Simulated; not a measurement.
A run for the program: U-B3LYP/cc-pV(T+d)Z on CS, a point of a bond scan (R = 3.524 Å). Files ending in .json are basis or fitting sets from the Basis Set Exchange.

Input:
```yaml
crystal:
  periodic: [false, false, false]
  atoms:
    - {symbol: C, position_ang: [-0.00000000, -0.00000000, -1.11416208]}
    - {symbol: S, position_ang: [0.00000000, 0.00000000, 2.40937550]}
basis:
  gaussian:
    orbitals: cc-pV_T+d_Z.json
hamiltonian:
  xc: {name: B3LYP}
magnetization: {spin_polarized: true, initial_magnetization: 0}
```

The log:

```
WARN dft: RAYON_NUM_THREADS=1 ignored (pool sized by the plan → 1); use --threads N
Functional definition: B3LYP
integrals: 0.01 GiB planned
465 factors; their error is unknown
mean field: 0.16 GiB planned
mean field evaluation 1: about -11835.8567 eV, gradient 3.8e1 eV
mean field evaluation 2: about -11627.4223 eV, gradient 1.6e2 eV
mean field evaluation 4: about -11689.3092 eV, gradient 1.1e2 eV
mean field evaluation 8: about -11861.3623 eV, gradient 5.3e-1 eV
mean field evaluation 16: about -11863.7153 eV, gradient 1.2e0 eV
mean field evaluation 32: about -11834.7177 eV, gradient 3.8e1 eV
mean field evaluation 64: about -11863.3219 eV, gradient 4.9e-4 eV
mean field evaluation 96: about -11863.3913 eV, gradient 3.7e0 eV
mean field evaluation 128: about -11864.2213 eV, gradient 1.0e-1 eV
mean field -11864.22544364 eV, -436.0022431929 hartree, gradient 2.2e-6 eV, S^2 1.905737; 11 other end points of the search recorded, 0 dependent functions left out
reference -11864.22564689 eV, -436.0022506623 hartree; 11, 11 occupied and 58, 58 virtual orbitals, 465 factors
Total energy: -11864.22564689 eV, -436.0022506623 hartree
```

Self-consistency was reached. Its determinant has ⟨S²⟩ = 1.91, a mixture of spin states.

Cost: very roughly 19 core-seconds.
